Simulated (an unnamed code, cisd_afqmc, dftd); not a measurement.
Barrier from H2SiO (SMILES [SiH2]=O) + H2 (molecular hydrogen, SMILES [H][H]) to the saddle point below; geometries are wB97X-D3(BJ)/def2-SVP stationary points, and the saddle point found need not be the lowest.
```xyz
6

O      0.9408    -0.4580     0.4035
Si    -0.3447     0.1330    -0.2961
H     -0.3500     1.3875    -1.0950
H     -1.5574    -0.6676    -0.6127
H      0.0109     0.3023     1.3155
H     -0.8035     0.7796     1.3102
```

Property: barrier height (electronic, no zero-point energy), in kcal/mol. Radicals and triplets start from unrestricted determinants; spin-orbit coupling is neglected. Cores are frozen in correlated methods. Rows without X2C or -DK are non-relativistic. AFQMC/CISD: phaseless, guided by CISD from CCSD amplitudes; bars are statistical, one sigma. Outlying blocks are dropped, and bars are widened where a walk drifts. Over all cases where full CI ran beside it in this data, AFQMC minus full CI had a median of +0.1 mEh and passed +0.4 mEh in a tenth of the cases. CBS(X,Y): correlation extrapolated as X^-3, Hartree-Fock from the larger set (Q,5: extrapolated as (X+1)exp(-9√X)). A bracket is a step between two methods taken in the basis named. Functionals run without relativity, which enters their misses. Double hybrids freeze cores in their MP2 part. 'core' is core correlation in cc-pwCVTZ (1s frozen past Ne), 'X2C' scalar relativity in cc-pVTZ-DK, both at CCSD(T). For partners of very few electrons the exact lower level stands in for a higher one. The T1 diagnostic of H2OSi (O=[SiH2], singlet) reaches 0.026 in the sets run.

```csv
level,program,barrier height (kcal/mol)
PBE0-D3(BJ)/def2-TZVPD,unnamed code + dftd3,14.7
CAM-B3LYP/def2-TZVPD,unnamed code,19.0
B2PLYP-D3(BJ)/def2-TZVPD,unnamed code + dftd3,20.7
B2GP-PLYP-D3(BJ)/def2-TZVPD,unnamed code + dftd3,20.6
MP2/cc-pV(T+d)Z,unnamed code,20.8
MP2/cc-pV(5+d)Z,unnamed code,19.6
CCSD(T)/cc-pV(D+d)Z,unnamed code,24.8
AFQMC/CISD/cc-pV(T+d)Z,cisd_afqmc,21.5 ± 0.5
"CCSD(T)/CBS(cc-pV(Q+d)Z,cc-pV(5+d)Z) + [AFQMC/CISD - CCSD(T)]/cc-pV(T+d)Z + core + X2C",unnamed code + cisd_afqmc,20.0 ± 0.5
```

The unnamed code is a first-principles code.
